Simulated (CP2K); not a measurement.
# C4H11N (tert-butylamine) at HF/6-31G(d) (spherical functions)

What is the energy change on altering one bond length of C4H11N (tert-butylamine) at HF/6-31G* (spherical functions)? 

The results are computed with CP2K 2026.2.

## (1) Starting point

C4H11N: 16 atoms, total charge 0, spin state singlet. SMILES: `CC(C)(C)N`. The coordinates come from a PBE0-D4/def2-TZVP relaxation. This is one conformer, not always the lowest.

Bond lengths: C1–C2 1.523 Å, C2–C3 1.523 Å, C2–C4 1.530 Å, C2–N5 1.464 Å, C1–H6 1.092 Å, C1–H7 1.094 Å, C1–H8 1.092 Å, C3–H9 1.094 Å, C3–H10 1.092 Å, C3–H11 1.092 Å, C4–H12 1.094 Å, C4–H13 1.094 Å, C4–H14 1.094 Å, N5–H15 1.014 Å, N5–H16 1.014 Å. Some angles: C1–C2–C3 110.0°, C1–C2–C4 109.8°, C1–C2–N5 107.4°, C3–C2–C4 109.8°, C3–C2–N5 107.4°, C4–C2–N5 112.4°, C2–C1–H6 110.3°, C2–C1–H7 110.8°, C2–C1–H8 111.0°, C2–C3–H9 110.8°.

## (2) A single-point energy at HF/6-31G(d) (spherical functions)

Contents of molecule.xyz:

```xyz
16

C     -0.239600     0.658600    -1.338700
C     -0.060500     0.097800     0.065900
C      1.355300     0.368900     0.557100
C     -0.325800    -1.408700     0.058800
N     -0.977400     0.822100     0.947900
H     -0.050800     1.733700    -1.344200
H     -1.260100     0.490800    -1.696400
H      0.443500     0.177300    -2.042300
H      1.492100    -0.009500     1.574800
H      1.554700     1.442100     0.564700
H      2.092300    -0.121800    -0.082800
H     -0.212700    -1.824800     1.064200
H      0.365500    -1.938200    -0.603300
H     -1.344000    -1.619200    -0.281400
H     -0.896300     0.471000     1.896000
H     -1.936300     0.660000     0.659900
```

Contents of run.inp:

```
&GLOBAL
  PROJECT run
  RUN_TYPE ENERGY
  PRINT_LEVEL MEDIUM
&END GLOBAL

&FORCE_EVAL
  METHOD QS
  &DFT
    BASIS_SET_FILE_NAME ./6_31gs.basis
    POTENTIAL_FILE_NAME POTENTIAL
    &QS
      METHOD GAPW
      EPS_DEFAULT 1.0E-10
    &END QS
    &MGRID
      CUTOFF 280
      REL_CUTOFF 50
      NGRIDS 4
    &END MGRID
    &POISSON
      PERIODIC NONE
      POISSON_SOLVER MULTIPOLE
    &END POISSON
    &SCF
      SCF_GUESS ATOMIC
      EPS_SCF 1.0E-07
      MAX_SCF 80
      ADDED_MOS 10
      &DIAGONALIZATION
        ALGORITHM STANDARD
      &END DIAGONALIZATION
      &MIXING
        METHOD DIRECT_P_MIXING
        ALPHA 0.4
      &END MIXING
    &END SCF
    &XC
      &XC_FUNCTIONAL NONE
      &END XC_FUNCTIONAL
      &HF
        FRACTION 1
        &SCREENING
          EPS_SCHWARZ 1.0E-10
        &END SCREENING
        &MEMORY
          MAX_MEMORY 1050
        &END MEMORY
      &END HF
    &END XC
    &PRINT
      &MOMENTS
        PERIODIC F
        REFERENCE COM
        MAX_MOMENT 1
      &END MOMENTS
      &MO ON
        ENERGIES T
        OCCUPATION_NUMBERS T
        NDIGITS 6
        &EACH
          QS_SCF 0
        &END EACH
        ADD_LAST NUMERIC
      &END MO
      &LOWDIN ON
      &END LOWDIN
      &HIRSHFELD OFF
      &END HIRSHFELD
      &MO_MOLDEN ON
        NDIGITS 8
      &END MO_MOLDEN
    &END PRINT
  &END DFT
  &SUBSYS
    &CELL
      ABC 11 10.7 10.9
      PERIODIC NONE
    &END CELL
    &TOPOLOGY
      COORD_FILE_NAME molecule.xyz
      COORD_FILE_FORMAT XYZ
      &CENTER_COORDINATES
      &END CENTER_COORDINATES
    &END TOPOLOGY
    &KIND C
      BASIS_SET 6-31Gs
      POTENTIAL ALL
      LEBEDEV_GRID 194
      RADIAL_GRID 100
    &END KIND
    &KIND N
      BASIS_SET 6-31Gs
      POTENTIAL ALL
      LEBEDEV_GRID 194
      RADIAL_GRID 100
    &END KIND
    &KIND H
      BASIS_SET 6-31Gs
      POTENTIAL ALL
      LEBEDEV_GRID 194
      RADIAL_GRID 100
    &END KIND
  &END SUBSYS
&END FORCE_EVAL
```

Launch:

```sh
$ OMP_NUM_THREADS=1 cp2k.psmp run.inp > run.out
```

Log:

```text
CP2K| version string:                                       CP2K version 2026.2
[...]
 GLOBAL| Method name                                                        CP2K
[...]
 GLOBAL| Run type                                                         ENERGY
[...]
 DFT| Spin restricted Kohn-Sham (RKS) calculation                            RKS
 DFT| Multiplicity                                                             1
[...]
 DFT| Charge                                                                   0
[...]
 QS| Method:                                                                GAPW
[...]
 QS| Density cutoff [a.u.]:                                                140.0
[...]
 QS| Relative density cutoff [a.u.]:                                        25.0
[...]
                             - Atoms:                                         16
[...]
                             - Spherical basis functions:                     92
[...]
 Number of electrons:                                                         42
[...]
     1 P_Mix/Diag. 0.40E+00    4.2     0.45571799      -214.2426733949 -2.14E+02
[...]
    16 DIIS/Diag.  0.84E-07    0.6     0.00000003      -212.3177179838 -4.83E-13
  *** SCF run converged in    16 steps ***
[...]
  Overlap energy of the core charge distribution:               0.00000785374204
  Self energy of the core charge distribution:               -179.76577676695274
  Core Hamiltonian energy:                                    -31.00786291225387
  Hartree energy:                                              70.05172971859790
  Exchange-correlation energy:                                  0.00000000000000
  Hartree-Fock Exchange energy:                               -31.34414777248283
[...]
                     Mulliken Population Analysis
 #  Atom  Element  Kind  Atomic population                           Net charge
       1     C        1          6.467198                             -0.467198
       2     C        1          5.863308                              0.136692
       3     C        1          6.467176                             -0.467176
       4     C        1          6.473615                             -0.473615
       5     N        2          7.843339                             -0.843339
       6     H        3          0.819706                              0.180294
       7     H        3          0.848410                              0.151590
       8     H        3          0.841858                              0.158142
       9     H        3          0.848440                              0.151560
      10     H        3          0.819703                              0.180297
      11     H        3          0.841878                              0.158122
      12     H        3          0.846465                              0.153535
[...]
  Dipole moment [Debye]
    X= -0.3260224E+00 Y= -0.1307318E+01 Z=  0.7508235E-01  Total=      1.3494472
 ENERGY| Total FORCE_EVAL ( QS ) energy [hartree]           -212.317717983841504
[...]
```

Run time: 15 s. Hardware: 1 thread of Intel Xeon Platinum 8488C (Sapphire Rapids), shared host; peak memory 0.71 GiB.

## (3) The distorted shape, same level

Contents of mol.inp:

```
&global
    project mol
    run_type ENERGY
    print_level MEDIUM
&end

&force_eval
    method Quickstep
    &dft
        basis_set_file_name ./6_31gs.basis
        potential_file_name POTENTIAL
        &qs
            method GAPW
            eps_default 1.0E-10
        &end
        ! plane-wave cutoff in Ry
        &mgrid
            cutoff 280
            rel_cutoff 50
            ngrids 4
        &end
        &poisson
            periodic NONE
            poisson_solver MULTIPOLE
        &end
        &scf
            scf_guess ATOMIC
            eps_scf 1.0E-07
            max_scf 150
            added_mos 10
            &diagonalization
                algorithm STANDARD
            &end
            &mixing
                method DIRECT_P_MIXING
                alpha 0.4
            &end
        &end
        ! functional
        &xc
            &xc_functional NONE
            &end
            &hf
                fraction 1
                &screening
                    eps_schwarz 1.0E-10
                &end
                &memory
                    max_memory 1050
                &end
            &end
        &end
        ! extra output
        &print
            &moments
                periodic F
                reference COM
                max_moment 1
            &end
            &mo ON
                energies T
                occupation_numbers T
                ndigits 6
                &each
                    qs_scf 0
                &end
                add_last NUMERIC
            &end
            &lowdin ON
            &end
            &hirshfeld OFF
            &end
        &end
    &end
    &subsys
        ! box in angstrom
        &cell
            abc 11.5 10.7 10.9
            periodic NONE
        &end
        &coord
            C     -0.664353     0.577268    -1.486064
            C     -0.485253     0.016468    -0.081464
            C      1.355300     0.368900     0.557100
            C     -0.750553    -1.490032    -0.088564
            N     -1.402153     0.740768     0.800536
            H     -0.475553     1.652368    -1.491564
            H     -1.684853     0.409468    -1.843764
            H      0.018747     0.095968    -2.189664
            H      1.492100    -0.009500     1.574800
            H      1.554700     1.442100     0.564700
            H      2.092300    -0.121800    -0.082800
            H     -0.637453    -1.906132     0.916836
            H     -0.059253    -2.019532    -0.750664
            H     -1.768753    -1.700532    -0.428764
            H     -1.321053     0.389668     1.748636
            H     -2.361053     0.578668     0.512536
        &end
        &topology
            &center_coordinates
            &end
        &end
        &kind C
            basis_set 6-31Gs
            potential ALL
            lebedev_grid 194
            radial_grid 100
        &end
        &kind N
            basis_set 6-31Gs
            potential ALL
            lebedev_grid 194
            radial_grid 100
        &end
        &kind H
            basis_set 6-31Gs
            potential ALL
            lebedev_grid 194
            radial_grid 100
        &end
    &end
&end
```

Launch:

```sh
$ OMP_NUM_THREADS=1 cp2k.psmp mol.inp > mol.out
```

Log:

```text
CP2K| version string:                                       CP2K version 2026.2
[...]
 GLOBAL| Method name                                                        CP2K
[...]
 GLOBAL| Run type                                                         ENERGY
[...]
 DFT| Spin restricted Kohn-Sham (RKS) calculation                            RKS
 DFT| Multiplicity                                                             1
[...]
 DFT| Charge                                                                   0
[...]
 QS| Method:                                                                GAPW
[...]
 QS| Density cutoff [a.u.]:                                                140.0
[...]
 QS| Relative density cutoff [a.u.]:                                        25.0
[...]
                             - Atoms:                                         16
[...]
                             - Spherical basis functions:                     92
[...]
 Number of electrons:                                                         42
[...]
     1 P_Mix/Diag. 0.40E+00    3.8     0.45300352      -213.6612505747 -2.14E+02
[...]
    16 DIIS/Diag.  0.18E-06    0.6     0.00000010      -212.2600457637 -3.41E-13
  *** SCF run converged in    16 steps ***
[...]
  Overlap energy of the core charge distribution:               0.00000778592995
  Self energy of the core charge distribution:               -179.76577676695274
  Core Hamiltonian energy:                                    -31.42844819801850
  Hartree energy:                                              70.44728916187832
  Exchange-correlation energy:                                  0.00000000000000
  Hartree-Fock Exchange energy:                               -31.18493367587167
[...]
                     Mulliken Population Analysis
 #  Atom  Element  Kind  Atomic population                           Net charge
       1     C        1          6.473249                             -0.473249
       2     C        1          5.818594                              0.181406
       3     C        1          6.533504                             -0.533504
       4     C        1          6.477144                             -0.477144
       5     N        2          7.840867                             -0.840867
       6     H        3          0.813656                              0.186344
       7     H        3          0.850058                              0.149942
       8     H        3          0.836643                              0.163357
       9     H        3          0.843366                              0.156634
      10     H        3          0.823240                              0.176760
      11     H        3          0.839327                              0.160673
      12     H        3          0.840780                              0.159220
[...]
  Dipole moment [Debye]
    X= -0.5312007E+00 Y= -0.1373113E+01 Z=  0.2816260E-01  Total=      1.4725508
 ENERGY| Total FORCE_EVAL ( QS ) energy [hartree]           -212.260045763749417
[...]
```

Run time: 15 s. Hardware: 1 thread of Intel Xeon Platinum 8488C (Sapphire Rapids), shared host; peak memory 0.71 GiB.

## (4) What came out

Level: HF/6-31G* (spherical functions).

```
                                                         quantity          value
                                        first shape: total energy  -212.31772 Eh
                                       first shape: dipole moment         1.35 D
                                         first shape: HOMO energy      -10.38 eV
                                         first shape: LUMO energy        5.60 eV
                                       first shape: HOMO–LUMO gap       15.98 eV
                                    distorted shape: total energy  -212.26005 Eh
                                   distorted shape: dipole moment         1.47 D
                                     distorted shape: HOMO energy       -9.93 eV
                                     distorted shape: LUMO energy        5.66 eV
                                   distorted shape: HOMO–LUMO gap       15.59 eV
energy change with the C2–C3 bond stretched from 1.523 to 1.980 Å       1.569 eV
```

With the C2–C3 bond stretched from 1.523 to 1.980 Å the energy rises by 1.57 eV (36 kcal/mol). The first shape isn't relaxed at this level, so the change isn't measured from a minimum.
